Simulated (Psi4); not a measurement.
# CHClF2 (SMILES FC(F)Cl) at BP86/aug-cc-pVDZ (sweep point 6)

Aim: the vertical ionisation energy of CHClF2 at BP86/aug-cc-pVDZ (sweep point 6), from 2 runs. The job is set up through a Python script.

Program for the calculation: Psi4 1.11.

4 further runs of the same task are left out: 4 set aside as unsound or not needed.

## 1. The molecule

CHClF2: 5 atoms, total charge 0, spin state singlet. SMILES: `FC(F)Cl`. The shape is that of a PBE0-D4/def2-TZVP optimisation.

Bond lengths: F1–C2 1.334 Å, C2–F3 1.334 Å, C2–Cl4 1.763 Å, C2–H5 1.090 Å. Angles: F1–C2–F3 108.3°, F1–C2–Cl4 109.7°, F3–C2–Cl4 109.7°, F1–C2–H5 110.0°, F3–C2–H5 110.0°, Cl4–C2–H5 109.0°.

## 2. A single-point energy at BP86/aug-cc-pVDZ (sweep point 6)

The input, chclf2.py:

```python
import psi4

psi4.set_memory('1600 MB')
psi4.set_num_threads(1)
psi4.set_output_file('run.log', False)

mol = psi4.geometry("""
0 1
F      0.038900    -0.568100     1.222300
C      0.109400     0.023600     0.028300
F      0.844200    -0.745900    -0.776900
Cl    -1.511000     0.208900    -0.640800
H      0.568600     1.007800     0.125800
symmetry c1
""")

psi4.set_options({
    'puream': True,
    'scf_type': 'pk',
    'dft_radial_points': 99,
    'dft_spherical_points': 590,
})

energy_value, wavefunction = psi4.energy("bp86/aug-cc-pVDZ", return_wfn=True)
print(f'bp86/aug-cc-pVDZ energy: {energy_value:.10f} Eh')
```

Command:

```console
$ python chclf2.py
```

run.log:

```text
[...]
  Running in c1 symmetry.
[...]
  Nuclear repulsion =  168.406744960820134
[...]
  Multiplicity = 1
[...]
  Nalpha       = 21
  Nbeta        = 21
[...]
    Number of basis functions: 105
[...]
   @RKS iter   1:  -698.58864833026394   -3.30474e-02   4.08285e-03 DIIS/ADIIS
[...]
   @RKS iter   8:  -698.66773903976218   -8.13227e-08   6.76922e-07 DIIS
[...]
    Orbital Energies [Eh]
    ---------------------
    Doubly Occupied:
       1A   -100.764288     2A    -24.358200     3A    -24.358162
       4A    -10.139077     5A     -9.213527     6A     -7.037881
       7A     -7.026523     8A     -7.026381     9A     -1.212128
      10A     -1.149573    11A     -0.814830    12A     -0.647563
      13A     -0.543578    14A     -0.541011    15A     -0.503331
      16A     -0.406103    17A     -0.402679    18A     -0.384325
      19A     -0.341960    20A     -0.304122    21A     -0.303611
[...]
  @RKS Final Energy:  -698.66773903976218
   => Energetics <=
    Nuclear Repulsion Energy =            168.4067449608201343
    One-Electron Energy =               -1300.0457998709086951
    Two-Electron Energy =                 487.9443513881814170
    DFT Exchange-Correlation Energy =     -54.9730355178549743
    Empirical Dispersion Energy =           0.0000000000000000
    VV10 Nonlocal Energy =                  0.0000000000000000
    Total Energy =                       -698.6677390397621821
[...]
 Multipole Moments:
 ------------------------------------------------------------------------------------
     Multipole            Electronic (a.u.)      Nuclear  (a.u.)        Total (a.u.)
 ------------------------------------------------------------------------------------
 L = 1.  Multiply by 2.5417464519 to convert [e a0] to [Debye]
 Dipole X            :         -0.1145788            0.3419783            0.2273995
 Dipole Y            :         -1.1591793            1.6382840            0.4791047
 Dipole Z            :          0.0567572           -0.0079884            0.0487688
 Magnitude           :                                                    0.5325695
[...]
```

Standard output:

```text
bp86/aug-cc-pVDZ energy: -698.6677390398 Eh
```

It took 9.3 s on 1 thread of AMD EPYC 9R45 (Zen 5), shared host; peak memory 0.74 GiB.

## 3. The doublet cation at the same level

The input, calc.py:

```python
import psi4

psi4.set_memory(1600000000)
psi4.set_num_threads(1)
psi4.core.set_output_file('output.dat', False)

molecule = psi4.geometry("""
1 2
F      0.038900    -0.568100     1.222300
C      0.109400     0.023600     0.028300
F      0.844200    -0.745900    -0.776900
Cl    -1.511000     0.208900    -0.640800
H      0.568600     1.007800     0.125800
symmetry c1
""")

options = {'basis': 'aug-cc-pVDZ', 'reference': 'uks', 'puream': True, 'scf_type': 'pk', 'dft_radial_points': 99, 'dft_spherical_points': 590, 'maxiter': 150}
psi4.set_options(options)

result = psi4.energy('bp86', molecule=molecule)
print('E =', round(result, 9))
for k, v in sorted(psi4.core.scalar_variables().items()):
    print(f'{k:45s} {v:18.10f}')
```

Command:

```console
$ python calc.py
```

output.dat:

```text
[...]
  Running in c1 symmetry.
[...]
  Nuclear repulsion =  168.406744960820134
[...]
  Multiplicity = 2
[...]
  Nalpha       = 21
  Nbeta        = 20
[...]
    Number of basis functions: 105
[...]
   @UKS iter   1:  -698.10631424848441    4.49287e-01   4.34437e-03 DIIS/ADIIS
[...]
   @UKS iter  16:  -698.21750596860340   -9.01798e-09   3.25173e-07 DIIS
[...]
   @S^2 Observed:                7.517022591E-01
[...]
    Orbital Energies [Eh]
    ---------------------
    Alpha Occupied:
       1A   -101.119614     2A    -24.620093     3A    -24.620064
       4A    -10.419058     5A     -9.564250     6A     -7.391646
       7A     -7.382746     8A     -7.372344     9A     -1.470159
      10A     -1.405683    11A     -1.139010    12A     -0.925088
      13A     -0.812459    14A     -0.794732    15A     -0.785557
      16A     -0.668267    17A     -0.662689    18A     -0.637855
      19A     -0.634888    20A     -0.615583    21A     -0.601114
    Alpha Virtual:
      22A     -0.315965    23A     -0.216374    24A     -0.200796
      25A     -0.181677    26A     -0.150095    27A     -0.107336
[...]
  @UKS Final Energy:  -698.21750596860340
   => Energetics <=
    Nuclear Repulsion Energy =            168.4067449608201343
    One-Electron Energy =               -1287.8519802052433079
    Two-Electron Energy =                 475.8225303398991173
    DFT Exchange-Correlation Energy =     -54.5948010640793484
    Empirical Dispersion Energy =           0.0000000000000000
    VV10 Nonlocal Energy =                  0.0000000000000000
    Total Energy =                       -698.2175059686034047
[...]
 Multipole Moments:
 ------------------------------------------------------------------------------------
     Multipole            Electronic (a.u.)      Nuclear  (a.u.)        Total (a.u.)
 ------------------------------------------------------------------------------------
 L = 1.  Multiply by 2.5417464519 to convert [e a0] to [Debye]
 Dipole X            :         -0.7276198            0.3419783           -0.3856415
 Dipole Y            :         -0.6873340            1.6382840            0.9509500
 Dipole Z            :         -0.2320673           -0.0079884           -0.2400558
 Magnitude           :                                                    1.0538748
[...]
```

The script printed:

```text
E = -698.217505969
CURRENT ENERGY                                   -698.2175059686
CURRENT REFERENCE ENERGY                         -698.2175059686
DD SOLVATION ENERGY                                 0.0000000000
DFT FUNCTIONAL TOTAL ENERGY                      -698.2175059686
DFT TOTAL ENERGY                                 -698.2175059686
DFT VV10 ENERGY                                     0.0000000000
DFT XC ENERGY                                     -54.5948010641
GRID ELECTRONS ALPHA                               20.9999999496
GRID ELECTRONS BETA                                19.9999999477
GRID ELECTRONS TOTAL                               40.9999998973
NUCLEAR REPULSION ENERGY                          168.4067449608
ONE-ELECTRON ENERGY                             -1287.8519802052
PCM POLARIZATION ENERGY                             0.0000000000
PE ENERGY                                           0.0000000000
SCF ITERATION ENERGY                             -698.2175059686
SCF ITERATIONS                                     16.0000000000
SCF TOTAL ENERGY                                 -698.2175059686
TWO-ELECTRON ENERGY                               475.8225303399
XC GRID RADIAL POINTS                              99.0000000000
XC GRID SPHERICAL POINTS                          590.0000000000
XC GRID TOTAL POINTS                           282948.0000000000
```

It took 21 s on 1 thread of AMD EPYC 9R45 (Zen 5), shared host; peak memory 0.75 GiB.

## 4. Outcome

At BP86/aug-cc-pVDZ (sweep point 6):

| quantity | value |
| --- | --- |
| singlet CHClF2: total energy | -698.66774 Eh |
| singlet CHClF2: dipole moment | 1.35 D |
| singlet CHClF2: HOMO energy | -8.26 eV |
| singlet CHClF2: LUMO energy | -0.94 eV |
| singlet CHClF2: HOMO–LUMO gap | 7.32 eV |
| doublet cation: total energy | -698.21751 Eh |
| doublet cation: HOMO energy (highest over α and β) | -16.12 eV |
| doublet cation: LUMO energy (lowest over α and β) | -16.08 eV |
| doublet cation: ⟨S²⟩ | 0.752 |
| vertical ionisation energy (to the doublet cation) | 12.251 eV |

What this shows: The vertical ionisation energy comes to 12.25 eV (1182 kJ/mol). The negative HOMO energy of the first species, 8.26 eV, lies 3.99 eV below that difference.
